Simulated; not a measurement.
Pulling on the N1–H2 bond in NH2 (SMILES [NH2]) (multiplicity 2 held, fragments rigid). Energies count from the point at 1.028 Å.
Geometry at that point (charge 0, multiplicity 2):
```xyz
3

N     -0.0006     0.1419     0.0000
H     -0.8040    -0.5001     0.0000
H      0.8084    -0.4930     0.0000
```

Restricted levels (R-, RO-) in cc, def2 and unpolarised 6-31G sets keep to the state of the molecule at rest. U- levels take the lowest unrestricted solution at each point, which mixes spins at long bonds. Active spaces are followed from a long bond inwards. Full CI gives the lowest state of the spin. Levels need not reach the same state.

Cores are frozen in the correlated methods.

Codes used: the program with Gaussian orbitals.

```tsv
level	energy at R = 3.291 Å (kcal/mol)
U-HF/cc-pVDZ	63.38
U-MP2/cc-pVDZ	88.45
RO-SCS-MP2/cc-pVDZ	?
U-CCSD/cc-pVDZ	88.42
U-CCSD(T)/cc-pVDZ	89.13
SC-NEVPT2 on CASSCF(3,3)/cc-pVDZ	88.98
FIC-NEVPT4(SD) on CASSCF(3,3)/cc-pVDZ	88.32
FIC-MRCISD on CASSCF(3,3)/cc-pVDZ	87.95
FCI/cc-pVDZ	89.12
```

Question: Complete the blanks.

Answer: 
- RO-SCS-MP2/cc-pVDZ, energy at R = 3.291 Å (kcal/mol): 119.23

Doubts at one or more of the structures used: a spin-contaminated determinant (U-HF/cc-pVDZ, U-MP2/cc-pVDZ, U-CCSD/cc-pVDZ, U-CCSD(T)/cc-pVDZ); a restricted determinant that unrestricted orbitals would lower (RO-SCS-MP2/cc-pVDZ).
